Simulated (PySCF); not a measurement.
**A series of derivatives of pyridine**

Parent skeleton `[cH:1]1[cH:2][cH:3][n:4][cH:5][cH:6]1`; one hydrogen on atom 1 is replaced by X. Hydrogens on one atom are averaged.

One averaged value for each set of equivalent atoms, non-relativistic, a single conformation, gas phase. GFN2-xTB structure; GIAO PBE0/pcSseg-1 shieldings; PySCF.

Shifts are taken against calculated references (same method and geometry level): TMS for $^{13}$C (σref 186.93), $^{1}$H (σref 31.72); NH3 for $^{15}$N (σref 267.73).

Parent (X = H): C1 141.4, C2/C6 128.5, C3/C5 156.1, N4 361.9, H(C2)/H(C6) 7.42, H(C3)/H(C5) 9.00 ppm. Effects are Δδ = δ(X) − δ(H), positive for deshielding.

Q: Order these by the shift of H(C3)/H(C5), most shielded first.
A. X = OCHO
B. X = OCH3
C. X = C2F5

A: B (-0.21 ppm), A (+0.04 ppm), C (+0.24 ppm).

Q: Order these by the shift of C2/C6, most shielded first.
A. X = isopropenyl
B. X = CH=NMe
C. X = SOCH3
D. X = OCH3
E. X = OCHO

A: D (-15.2 ppm), E (-9.1 ppm), C (-6.6 ppm), A (-3.7 ppm), B (-1.6 ppm).

Q: Order these by the shift of C1, most shielded first.
A. X = 4-pyridyl
B. X = OCH3
C. X = CHO
D. X = OCHO

A: C (+4.2 ppm), A (+12.7 ppm), D (+24.2 ppm), B (+31.4 ppm).

Experimental scales use liquid or dissolved standards, which lie at an offset from isolated NH3 (liquid NH3: subtract about 20 ppm). Unscaled 15N shifts of sp2 nitrogen come out 20 to 40 ppm too high even then.

Timing: 10 timed runs behind this (PBE0/pcSseg-1 NMR shielding; inputs of 11 to 20 atoms) took 8 to 60 s of wall time each (median 25 s), on one thread (processor not recorded).
